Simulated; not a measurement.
Input file for the program: R-CCSD(T)/aug-cc-pVDZ on H2O (SMILES O) with ghost functions, monomers drawn apart or pushed together.

Input:
```yaml
crystal:
  periodic: [false, false, false]
  atoms:
    - {symbol: O, position_ang: [0.43368976, -0.64574156, 4.92289894]}
    - {symbol: H, position_ang: [0.27349464, -0.36968679, 4.00620890]}
    - {symbol: H, position_ang: [0.03802373, 0.03972952, 5.46906830]}
basis:
  gaussian:
    orbitals: aug-cc-pVDZ
    ghost_atoms:
      - {symbol: O, position_ang: [-0.09233564, 0.24595125, 0.60454593]}
      - {symbol: H, position_ang: [0.77791662, 0.27314134, 0.19175156]}
      - {symbol: H, position_ang: [-0.55068712, -0.49808502, 0.19858741]}
magnetization: {spin_polarized: false}
correlation: {method: ccsd_t, electrons: outside_noble_gas}
scf: {lower_state_search: off}
```

Problem. Give the final energy of this run.

Solution. -76.2739 hartree (reference determinant -76.0408, T1 diagnostic 0.012).
